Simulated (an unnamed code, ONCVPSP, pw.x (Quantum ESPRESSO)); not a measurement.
## Pa (fcc): variants of one ONCV potential in the solid

- Element: protactinium
- Generator: ONCVPSP 4.0.1.1 (patched build)
- Type: optimised norm-conserving Vanderbilt (ONCV)
- Functional: PBEsol
- Relativity: scalar-relativistic
- Frozen core: [Xe] 4f14 5d10
- Valence charge: 13
- Reference configuration: 5f2 6s2 6p6 6d1 7s2
- Partial waves: 6s+7s: rc 2.65 bohr, ncon 4, nbas 8, qcut 4.7 1/bohr, 2 projectors; 6p: rc 2.50 bohr, ncon 3, nbas 8, qcut 5 1/bohr, 2 projectors, debl 0.4 Ha; 6d: rc 3.45 bohr, ncon 3, nbas 8, qcut 5.4 1/bohr, 3 projectors, debl 3.1 Ha; 5f: rc 2.00 bohr, ncon 5, nbas 10, qcut 8.1 1/bohr, 2 projectors, debl 0.5 Ha
- Local potential: polynomial inside 2.00 bohr (lpopt 5, dvloc0 -1 Ha)
- Core correction: Teter function, fcfact 3.5, rcfact 1.45

In the p channel the program set the typed energies aside and used -0.824, 0.250 Ha.

Crystal test: fcc Pa in pw.x 7.5, no spin, 12³ k-points, Fermi–Dirac smearing 0.01 Ry, cutoffs set for each file from its atomic test. The reference is all-electron LAPW (unnamed code) with the same functional, mesh and smearing; V0 and B0 come from Birch–Murnaghan fits to the pressures at five volumes. Errors are pseudo minus all-electron; Δ is the rms difference of the E(V) curves that follow from these fits, minima aligned, over ±6 % about the mean V0. Mesh and smearing are coarse, so the numbers serve the comparison and aren't converged zero-temperature values; the lattice is a test structure that the element need not adopt.

All-electron: a0 = 4.582 Å (V0 = 24.06 Å³/atom), B0 = 105.5 GPa.

Base: The largest radius (3.45 bohr) exceeds half the bond length (3.11 bohr), so the spheres overlap, which is one possible source of error among others. Atomic configuration tests: 1 of 4 tests not solved or not reliable.

2 further variants are left out: they gave no file fit for a test, a broken result, the same result as the base, or pressures whose basis-set error rivals the error shown.

A dash in a converged row means that the minimum lies outside the volumes sampled.

```csv
change,cutoffs (Ry),pw.x,a0 (Å),a0 error (%),B0 error (%),Δ (meV/atom),mean pressure error (GPa)
base,75/300,converged; energies reset by the program,4.589,+0.14,-0.9,2.3,+0.39
"all radii but the core radius scaled by about 1.07 (s 2.84, p 2.68, d 3.70, f 2.14 bohr); local potential polynomial inside 2.14 bohr (lpopt 5, dvloc0 -1 Ha)",70/280,converged; energies reset by the program,4.592,+0.22,-0.8,3.6,+0.59
"all radii but the core radius scaled by about 1.20 (s 3.18, p 3.00, d 4.14, f 2.40 bohr); local potential polynomial inside 2.40 bohr (lpopt 5, dvloc0 -1 Ha)",65/260,converged; energies reset by the program,4.684,+2.22,-3.0,37.3,+6.57
"all radii but the core radius scaled by about 1.30 (s 3.46, p 3.26, d 4.50, f 2.60 bohr); local potential polynomial inside 2.60 bohr (lpopt 5, dvloc0 -1 Ha)",60/240,converged; energies reset by the program,–,–,–,–,-28.39
```

Timing: 4 of the runs behind this (ONCVPSP) took 5.4 to 6.8 s of wall time each, on one thread of Intel Xeon 6975P-C. Launch command: `oncvpsp.x < Pa.dat > Pa.out`. The hosts were shared with other jobs.
